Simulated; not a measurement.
Debugging a single point from an input written key by key of C3H4FN, SMILES CC(F)=C=N (Python API).

The script reads `c3h4fn.yaml`:
```yaml
crystal:
  periodic: [false, false, false]
  atoms:
    - { symbol: C, position_ang: [0.0947, -1.2202, -0.6356] }
    - { symbol: C, position_ang: [0.405, -0.0218, 0.2189] }
    - { symbol: F, position_ang: [1.5682, -0.0518, 0.8464] }
    - { symbol: C, position_ang: [-0.2761, 1.0332, 0.3961] }
    - { symbol: "N", position_ang: [-1.0375, 1.9506, 0.5394] }
    - { symbol: H, position_ang: [-0.8721, -1.6384, -0.2945] }
    - { symbol: H, position_ang: [0.873, -1.9195, -0.6307] }
    - { symbol: H, position_ang: [-0.0638, -0.8361, -1.6895] }
    - { symbol: H, position_ang: [-0.6028, 2.6578, 1.2325] }
basis:
  gaussian: { orbitals: cc-pVDZ }
hamiltonian:
  xc: hf
output:
  forces: true
```

`run_deck.py`:
```python
"""C3H4FN through the session interface."""

import dft as az
import numpy as np


def main() -> None:
    session = az.Session.from_deck("c3h4fn.yaml")
    r = session.plan(threads=1).execute().report()

    for key in ("converged", "free_energy_ev", "reference_energy_ev", "n_frozen", "n_occupied", "n_virtual"):
        print(f"{key:22s} {r[key]}")
    symbols = ["C", "C", "F", "C", "N", "H", "H", "H", "H"]

    print("forces (eV/A)")
    for symbol, f in zip(symbols, r["forces_ev_ang"]):
        print(f"  {symbol:2s} {f[0]:9.4f} {f[1]:9.4f} {f[2]:9.4f}")
    charges = r["charge_distribution"]
    dipole = np.array(charges["dipole_moment_e_ang"]) * 4.803205
    print("dipole (D): {:.3f} {:.3f} {:.3f}, length {:.3f}".format(*dipole, np.linalg.norm(dipole)))
    print("atom  Mulliken   Lowdin")
    for symbol, m, l in zip(symbols, charges["mulliken_charges_e"], charges["lowdin_charges_e"]):
        print(f"{symbol:4s} {m:9.3f} {l:8.3f}")


if __name__ == "__main__":
    main()
```

```console
$ python run_deck.py
Traceback (most recent call last):
  File "run_deck.py", line 27, in <module>
    main()
    ~~~~^^
  File "run_deck.py", line 9, in main
    r = session.plan(threads=1).execute().report()
TypeError: 'dict' object is not callable
$ echo $?
1
```

What is wrong, and how is it mended?

The fault: report is a dict, not a method. The correction:

```diff
--- before
+++ after
@@ -8,3 +8,3 @@
     session = az.Session.from_deck("c3h4fn.yaml")
-    r = session.plan(threads=1).execute().report()
+    r = session.plan(threads=1).execute().report
```

With that change:

Running `python run_deck.py` prints:
```text
converged              True
free_energy_ev         -7338.437685038756
reference_energy_ev    -7338.437685038756
n_frozen               0
n_occupied             [19, 19]
n_virtual              [71, 71]
forces (eV/A)
  C    -2.9161    2.5745   -1.1985
  C     1.4960   -3.5229   -1.1174
  F     1.9940   -0.0133    0.9286
  C    -1.9215    1.0519   -0.0873
  N     1.2426    3.5246    2.2555
  H     0.6463   -0.3557   -0.3556
  H     1.2182   -1.0677    0.2541
  H     0.2090   -0.9119    0.9722
  H    -1.9686   -1.2796   -1.6516
dipole (D): -0.016 0.068 0.058, length 0.091
atom  Mulliken   Lowdin
C       -0.005    0.050
C        0.063   -0.355
F       -0.282    0.165
C        0.218   -0.102
N       -0.393    0.068
H        0.060    0.020
H        0.059    0.005
H        0.057    0.026
H        0.223    0.123
```

What to keep in mind:
- Total energies depend on the basis set; only differences at equal settings carry meaning.
- The geometry is a force-field or estimated start, not a minimum of this method, and the basis set is short of its limit.
- The Löwdin charges here are taken after orthogonalising the functions within each atom; they differ from plain Löwdin charges, and their signs can be unphysical.
- Hardware and time: 1.5 s on 1 thread of Arm Neoverse V1 (shared host), peak memory 0.2 GiB.
